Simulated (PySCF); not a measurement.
**Simulated absorption spectrum**

Species: C₅H₄O.
InChI=1S/C5H4O/c1-2-3-4-5-6/h4-5H,1H2

The calculation used TDDFT wB97X-D/def2-SVPD, vertical, gas phase, core orbitals frozen in the response in PySCF 2.14.0, density-fitted response routines. Isolated species at its PBE0-D3(BJ)/def2-SVP geometry (one conformer only). Torsions of this conformer, `[CH2:1]=[C:2]=[C:3]=[CH:4][CH:5]=[O:6]`: C3–C4–C5–O6 180°.

Broadening: Gaussians 0.4 eV wide at half height, area fixed by f = 4.319×10⁻⁹ ∫ε dν̃. The width is an assumption, not a result. The curve ends short of the highest state used, and states not computed would add to its high-energy end.

```json
{"E (eV)": "2.74", "ε (L mol⁻¹ cm⁻¹)": "0"}
{"E (eV)": "2.89", "ε (L mol⁻¹ cm⁻¹)": "0"}
{"E (eV)": "3.04", "ε (L mol⁻¹ cm⁻¹)": "2"}
{"E (eV)": "3.19", "ε (L mol⁻¹ cm⁻¹)": "6"}
{"E (eV)": "3.34", "ε (L mol⁻¹ cm⁻¹)": "9"}
{"E (eV)": "3.49", "ε (L mol⁻¹ cm⁻¹)": "6"}
{"E (eV)": "3.64", "ε (L mol⁻¹ cm⁻¹)": "2"}
{"E (eV)": "3.79", "ε (L mol⁻¹ cm⁻¹)": "0"}
{"E (eV)": "3.94", "ε (L mol⁻¹ cm⁻¹)": "0"}
{"E (eV)": "4.09", "ε (L mol⁻¹ cm⁻¹)": "1"}
{"E (eV)": "4.24", "ε (L mol⁻¹ cm⁻¹)": "27"}
{"E (eV)": "4.39", "ε (L mol⁻¹ cm⁻¹)": "537"}
{"E (eV)": "4.54", "ε (L mol⁻¹ cm⁻¹)": "4979"}
{"E (eV)": "4.68", "ε (L mol⁻¹ cm⁻¹)": "19702"}
{"E (eV)": "4.83", "ε (L mol⁻¹ cm⁻¹)": "40477"}
{"E (eV)": "4.98", "ε (L mol⁻¹ cm⁻¹)": "38128"}
{"E (eV)": "5.13", "ε (L mol⁻¹ cm⁻¹)": "16467"}
{"E (eV)": "5.28", "ε (L mol⁻¹ cm⁻¹)": "3261"}
{"E (eV)": "5.43", "ε (L mol⁻¹ cm⁻¹)": "296"}
{"E (eV)": "5.58", "ε (L mol⁻¹ cm⁻¹)": "13"}
{"E (eV)": "5.73", "ε (L mol⁻¹ cm⁻¹)": "2"}
{"E (eV)": "5.88", "ε (L mol⁻¹ cm⁻¹)": "5"}
{"E (eV)": "6.03", "ε (L mol⁻¹ cm⁻¹)": "7"}
{"E (eV)": "6.18", "ε (L mol⁻¹ cm⁻¹)": "18"}
{"E (eV)": "6.33", "ε (L mol⁻¹ cm⁻¹)": "44"}
{"E (eV)": "6.48", "ε (L mol⁻¹ cm⁻¹)": "54"}
{"E (eV)": "6.63", "ε (L mol⁻¹ cm⁻¹)": "63"}
{"E (eV)": "6.78", "ε (L mol⁻¹ cm⁻¹)": "576"}
{"E (eV)": "6.93", "ε (L mol⁻¹ cm⁻¹)": "4480"}
{"E (eV)": "7.08", "ε (L mol⁻¹ cm⁻¹)": "16922"}
```

(1) Locate the maxima and give the states behind the curve.

(2) On this curve, what absorbance would a 10⁻³ mol/L sample give at 405 nm over a 1 cm path?

(3) Does any computed singlet lie in the visible range?

(4) Coming from long wavelengths, where does ε first pass 100 L mol⁻¹ cm⁻¹?

Answers

(1) 371 nm (3.34 eV), ε about 9.4, made up of S1 (100%); 253 nm (4.89 eV), ε about 43000, made up of S3 (100%); 192 nm (6.45 eV), ε about 55, made up of S5 (99%) (ε in L mol⁻¹ cm⁻¹; maxima over ε = 5, shares over 10%). At its high-energy end, 7.08 eV, the curve is still rising (ε about 17000, from S6 and S8). The states used: S1 3.34 eV (f 0.0001); S2 4.04 eV (f 0.0000); S3 4.89 eV (f 0.644); S4 5.94 eV (f 0.0001); S5 6.44 eV (f 0.0008); S6 7.24 eV (f 0.325); S7 7.34 eV (f 0.0038); S8 7.35 eV (f 0.094); S9 7.42 eV (f 0.131); S10 7.68 eV (f 0.078).

(2) 405 nm is 3.061 eV, where ε is about 2.4 L mol⁻¹ cm⁻¹, so A = ε c l ≈ 0.0024 (Beer–Lambert, with the gas-phase spectrum and the assumed width).

(3) No computed singlet lies in the visible range (380 to 750 nm); the lowest, at 371 nm, stands 0.08 eV above its violet end (3.26 eV); a Tamm–Dancoff triplet lies at 497 nm, without intensity as long as spin–orbit coupling is left out.

(4) At about 288 nm (4.30 eV), 0.96 eV above S1.

The vertical ionisation energy (ΔSCF) is 9.65 eV, 1.97 eV above S10.

Time: 1.9 min of wall time. Hardware: one thread of an Arm Neoverse V1, shared host.
